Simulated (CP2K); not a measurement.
# doublet [CHF3]+: a chain of runs, part 2 of 2

CP2K 2026.2.

### 4 Singlet neutral CHF3: energy and forces at PBE0/DZVP-MOLOPT-PBE0-GTH (core potential, admm exchange PBEX, admm type ADMM2) (run 6)

File molecule.xyz:

```xyz
5

F     -0.667670    -0.332390     1.075060
C      0.018950     0.054610     0.006800
F      1.042420    -0.774930    -0.157420
F     -0.771270    -0.038770    -1.056390
H      0.377570     1.091490     0.131950
```

File run.inp:

```
&GLOBAL
   PROJECT run
   RUN_TYPE ENERGY_FORCE
   PRINT_LEVEL MEDIUM
&END GLOBAL

&FORCE_EVAL
   METHOD QUICKSTEP
   &DFT
      BASIS_SET_FILE_NAME BASIS_MOLOPT_UZH
      BASIS_SET_FILE_NAME BASIS_ADMM
      POTENTIAL_FILE_NAME POTENTIAL_UZH
      &QS
         METHOD GPW
         EPS_DEFAULT 1.0E-10
      &END QS
      &MGRID
         CUTOFF 400
         REL_CUTOFF 50
         NGRIDS 4
      &END MGRID
      &POISSON
         PERIODIC NONE
         POISSON_SOLVER MULTIPOLE
      &END POISSON
      &SCF
         SCF_GUESS ATOMIC
         EPS_SCF 1.0E-06
         MAX_SCF 50
         &OT
            MINIMIZER DIIS
            PRECONDITIONER FULL_ALL
         &END OT
         &OUTER_SCF
            EPS_SCF 1.0E-06
            MAX_SCF 5
         &END OUTER_SCF
      &END SCF
      &XC
         &XC_FUNCTIONAL
            &HYB_GGA_XC_PBEH
            &END HYB_GGA_XC_PBEH
         &END XC_FUNCTIONAL
         &HF
            FRACTION 0.25
            &SCREENING
               EPS_SCHWARZ 1.0E-09
            &END SCREENING
            &MEMORY
               MAX_MEMORY 1750
            &END MEMORY
         &END HF
      &END XC
      &AUXILIARY_DENSITY_MATRIX_METHOD
         ADMM_TYPE ADMM2
         EXCH_CORRECTION_FUNC PBEX
      &END AUXILIARY_DENSITY_MATRIX_METHOD
      &PRINT
         &MOMENTS
            PERIODIC F
            REFERENCE COM
            MAX_MOMENT 1
         &END MOMENTS
         &MO_CUBES
            NLUMO 1
            NHOMO -1
            WRITE_CUBE F
         &END MO_CUBES
         &HIRSHFELD OFF
         &END HIRSHFELD
      &END PRINT
   &END DFT
   &SUBSYS
      &CELL
         ABC 8.8 8.9 9.1
         PERIODIC NONE
      &END CELL
      &TOPOLOGY
         COORD_FILE_NAME molecule.xyz
         COORD_FILE_FORMAT XYZ
         &CENTER_COORDINATES
         &END CENTER_COORDINATES
      &END TOPOLOGY
      &KIND F
         BASIS_SET ORB DZVP-MOLOPT-PBE0-GTH-q7
         BASIS_SET AUX_FIT pFIT3
         POTENTIAL GTH-PBE0-q7
      &END KIND
      &KIND C
         BASIS_SET ORB DZVP-MOLOPT-PBE0-GTH-q4
         BASIS_SET AUX_FIT pFIT3
         POTENTIAL GTH-PBE0-q4
      &END KIND
      &KIND H
         BASIS_SET ORB DZVP-MOLOPT-PBE0-GTH-q1
         BASIS_SET AUX_FIT pFIT3
         POTENTIAL GTH-PBE0-q1
      &END KIND
   &END SUBSYS
   &PRINT
      &FORCES ON
      &END FORCES
   &END PRINT
&END FORCE_EVAL
```

On the command line:

```sh
$ OMP_NUM_THREADS=2 cp2k.psmp -i run.inp > run.out 2>&1
```

Standard output, shortened:

```text
CP2K| version string:                                       CP2K version 2026.2
[...]
 GLOBAL| Method name                                                        CP2K
[...]
 GLOBAL| Run type                                                   ENERGY_FORCE
[...]
 DFT| Spin restricted Kohn-Sham (RKS) calculation                            RKS
 DFT| Multiplicity                                                             1
[...]
 DFT| Charge                                                                   0
[...]
 FUNCTIONAL| HYB_GGA_XC_PBEH:
[...]
 QS| Method:                                                                 GPW
[...]
 QS| Density cutoff [a.u.]:                                                200.0
[...]
 QS| Relative density cutoff [a.u.]:                                        25.0
[...]
                             - Atoms:                                          5
[...]
                             - Spherical basis functions:                     57
[...]
 Number of electrons:                                                         26
[...]
     1 OT DIIS     0.15E+00    1.9     0.21166525       -76.6736281083 -7.67E+01
[...]
    23 OT DIIS     0.15E+00    1.4     0.00000088       -78.9218799296 -7.41E-11
  *** SCF run converged in    23 steps ***
[...]
  Overlap energy of the core charge distribution:               0.00000025302055
  Self energy of the core charge distribution:               -211.46048229506133
  Core Hamiltonian energy:                                     59.49637578285720
  Hartree energy:                                              89.11768633143389
  Exchange-correlation energy:                                -12.33253046182034
  Hartree-Fock Exchange energy:                                -3.74292954004383
  Total energy:                                               -78.92187992961387
[...]
                     Mulliken Population Analysis
 #  Atom  Element  Kind  Atomic population                           Net charge
       1     F        1          7.187401                             -0.187401
       2     C        2          3.444029                              0.555971
       3     F        1          7.187437                             -0.187437
[...]
  Dipole moment [Debye]
    X=  0.5157960E+00 Y=  0.1487171E+01 Z=  0.1812316E+00  Total=      1.5844774
[...]
 HOMO - LUMO gap [eV] :   14.889021
[...]
 ENERGY| Total FORCE_EVAL ( QS ) energy [hartree]            -78.921879929635764
[...]
```

Wall time 37 s (2 threads of Arm Neoverse V1, shared host); peak memory 0.89 GiB.

### 5 Energy and gradient at UPBE0/DZVP-MOLOPT-PBE0-GTH (core potential, admm exchange PBEX, admm type ADMM2) (run 7)

molecule.xyz is that of step 4.

File molecule.inp:

```
&GLOBAL
  PROJECT molecule
  RUN_TYPE ENERGY_FORCE
  PRINT_LEVEL MEDIUM
&END GLOBAL

&FORCE_EVAL
  METHOD Quickstep
  &DFT
    BASIS_SET_FILE_NAME BASIS_MOLOPT_UZH
    BASIS_SET_FILE_NAME BASIS_ADMM
    POTENTIAL_FILE_NAME POTENTIAL_UZH
    CHARGE 1
    MULTIPLICITY 2
    SPIN_POLARIZED T
    &QS
      METHOD GPW
      EPS_DEFAULT 1.0E-10
    &END QS
    &MGRID
      CUTOFF 400
      REL_CUTOFF 50
      NGRIDS 4
    &END MGRID
    &POISSON
      PERIODIC NONE
      POISSON_SOLVER MULTIPOLE
    &END POISSON
    &SCF
      SCF_GUESS ATOMIC
      EPS_SCF 1.0E-06
      MAX_SCF 50
      &OT ON
        MINIMIZER DIIS
        PRECONDITIONER FULL_SINGLE_INVERSE
      &END OT
      &OUTER_SCF
        EPS_SCF 1.0E-06
        MAX_SCF 5
      &END OUTER_SCF
    &END SCF
    &XC
      &XC_FUNCTIONAL
        &HYB_GGA_XC_PBEH
        &END HYB_GGA_XC_PBEH
      &END XC_FUNCTIONAL
      &HF
        FRACTION 0.25
        &SCREENING
          EPS_SCHWARZ 1.0E-09
          SCREEN_ON_INITIAL_P F
        &END SCREENING
        &INTERACTION_POTENTIAL
          POTENTIAL_TYPE COULOMB
        &END INTERACTION_POTENTIAL
        &MEMORY
          MAX_MEMORY 1750
        &END MEMORY
      &END HF
    &END XC
    &AUXILIARY_DENSITY_MATRIX_METHOD
      ADMM_TYPE ADMM2
      EXCH_CORRECTION_FUNC PBEX
    &END AUXILIARY_DENSITY_MATRIX_METHOD
    &PRINT
      &MOMENTS
        PERIODIC F
        REFERENCE COM
        MAX_MOMENT 1
      &END MOMENTS
      &MO_CUBES
        NLUMO 1
        NHOMO -1
        WRITE_CUBE F
      &END MO_CUBES
      &HIRSHFELD OFF
      &END HIRSHFELD
    &END PRINT
  &END DFT
  &SUBSYS
    &CELL
      ABC [angstrom] 8.8 8.9 9.1
      PERIODIC NONE
    &END CELL
    &TOPOLOGY
      COORD_FILE_NAME molecule.xyz
      COORD_FILE_FORMAT XYZ
      &CENTER_COORDINATES
      &END CENTER_COORDINATES
    &END TOPOLOGY
    &KIND F
      BASIS_SET ORB DZVP-MOLOPT-PBE0-GTH-q7
      BASIS_SET AUX_FIT pFIT3
      POTENTIAL GTH-PBE0-q7
    &END KIND
    &KIND C
      BASIS_SET ORB DZVP-MOLOPT-PBE0-GTH-q4
      BASIS_SET AUX_FIT pFIT3
      POTENTIAL GTH-PBE0-q4
    &END KIND
    &KIND H
      BASIS_SET ORB DZVP-MOLOPT-PBE0-GTH-q1
      BASIS_SET AUX_FIT pFIT3
      POTENTIAL GTH-PBE0-q1
    &END KIND
  &END SUBSYS
  &PRINT
    &FORCES ON
    &END FORCES
  &END PRINT
&END FORCE_EVAL
```

On the command line:

```sh
$ OMP_NUM_THREADS=2 cp2k.psmp -i molecule.inp > molecule.out 2>&1
```

Standard output, shortened:

```text
CP2K| version string:                                       CP2K version 2026.2
[...]
 GLOBAL| Method name                                                        CP2K
[...]
 GLOBAL| Run type                                                   ENERGY_FORCE
[...]
 DFT| Spin unrestricted (spin-polarized) Kohn-Sham calculation               UKS
 DFT| Multiplicity                                                             2
[...]
 DFT| Charge                                                                   1
[...]
 FUNCTIONAL| HYB_GGA_XC_PBEH:
[...]
 QS| Method:                                                                 GPW
[...]
 QS| Density cutoff [a.u.]:                                                200.0
[...]
 QS| Relative density cutoff [a.u.]:                                        25.0
[...]
                             - Atoms:                                          5
[...]
                             - Spherical basis functions:                     57
[...]
 Number of electrons:                                                         13
[...]
     1 OT DIIS     0.80E-01    2.9     0.09946870       -76.1723953951 -7.62E+01
[...]
    13 OT DIIS     0.80E-01    2.4     0.00000096       -78.3921848792 -1.01E-09
  *** SCF run converged in    13 steps ***
[...]
  Overlap energy of the core charge distribution:               0.00000025302055
  Self energy of the core charge distribution:               -211.46048229506133
  Core Hamiltonian energy:                                     58.73327353143290
  Hartree energy:                                              89.92291382685544
  Exchange-correlation energy:                                -11.97555144266726
  Hartree-Fock Exchange energy:                                -3.61233875277685
  Total energy:                                               -78.39218487919656
[...]
                     Mulliken Population Analysis
 #  Atom  Element  Kind  Atomic population (alpha,beta) Net charge  Spin moment
       1     F        1         3.592624     3.352557     0.054819     0.240067
       2     C        2         1.665006     1.662740     0.672254     0.002265
       3     F        1         3.592540     3.353177     0.054284     0.239363
[...]
  Dipole moment [Debye]
    X=  0.9150638E+00 Y=  0.2658858E+01 Z=  0.3176609E+00  Total=      2.8298010
[...]
 HOMO - LUMO gap [eV] :    3.246717
[...]
 ENERGY| Total FORCE_EVAL ( QS ) energy [hartree]            -78.392184880037149
[...]
```

It took 2.7 min on 2 threads of Arm Neoverse V1, shared host; peak memory 1.1 GiB.

### 6 The series

```
run                                                                             level  admm basis    ot preconditioner  partner  energy (Eh)  HOMO energy (eV)  LUMO energy (eV)   ⟨S²⟩  wall time
  1  UPBE0/DZVP-MOLOPT-PBE0-GTH (core potential, admm exchange PBEX, admm type ADMM2)       cFIT3  FULL_SINGLE_INVERSE   cation   -78.381749            -20.75            -17.51  0.757    2.7 min
  2   PBE0/DZVP-MOLOPT-PBE0-GTH (core potential, admm exchange PBEX, admm type ADMM2)        FIT3             FULL_ALL     base   -78.914868            -11.45              3.39      –       36 s
  3  UPBE0/DZVP-MOLOPT-PBE0-GTH (core potential, admm exchange PBEX, admm type ADMM2)        FIT3  FULL_SINGLE_INVERSE   cation   -78.383410            -20.68            -17.46  0.757    2.7 min
  4   PBE0/DZVP-MOLOPT-PBE0-GTH (core potential, admm exchange PBEX, admm type ADMM2)      cpFIT3             FULL_ALL     base   -78.922842            -11.47              3.42      –       35 s
  5  UPBE0/DZVP-MOLOPT-PBE0-GTH (core potential, admm exchange PBEX, admm type ADMM2)      cpFIT3  FULL_SINGLE_INVERSE   cation   -78.391346            -20.69            -17.44  0.757    2.8 min
  6   PBE0/DZVP-MOLOPT-PBE0-GTH (core potential, admm exchange PBEX, admm type ADMM2)       pFIT3             FULL_ALL     base   -78.921880            -11.42              3.47      –       37 s
  7  UPBE0/DZVP-MOLOPT-PBE0-GTH (core potential, admm exchange PBEX, admm type ADMM2)       pFIT3  FULL_SINGLE_INVERSE   cation   -78.392185            -20.64            -17.39  0.757    2.7 min
```

### 7 Outcome

What follows sums up all 2 parts.

| quantity | value |
| --- | --- |
| run 7, UPBE0/DZVP-MOLOPT-PBE0-GTH: total energy | -78.39218 Eh |
| run 7, UPBE0/DZVP-MOLOPT-PBE0-GTH: HOMO energy (highest over α and β) | -20.64 eV |
| run 7, UPBE0/DZVP-MOLOPT-PBE0-GTH: LUMO energy (lowest over α and β) | -17.39 eV |
| run 7, UPBE0/DZVP-MOLOPT-PBE0-GTH: ⟨S²⟩ | 0.757 |
| run 7, UPBE0/DZVP-MOLOPT-PBE0-GTH: largest force on an atom | 7.361 eV/Å |
| vertical ionisation energy (to the doublet cation) (run 2, admm basis FIT3) | 14.462 eV |
| vertical ionisation energy (to the doublet cation) (run 4, admm basis cpFIT3) | 14.463 eV |
| vertical ionisation energy (to the doublet cation) (run 6, admm basis pFIT3) | 14.414 eV |

In words: The vertical ionisation energy comes to 14.46 eV (333 kcal/mol). The negative HOMO energy of the first species, 11.45 eV, lies 3.01 eV below that difference. Removing an electron at fixed nuclei costs 14.46 eV (1395 kJ/mol). The negative HOMO energy of the first species, 11.47 eV, lies 2.99 eV below that difference. The vertical ionisation energy comes to 14.41 eV (1391 kJ/mol). −ε(HOMO) before ionisation, 11.42 eV, is 2.99 eV below this ionisation energy. All runs together took 13 min, the longest 2.8 min.
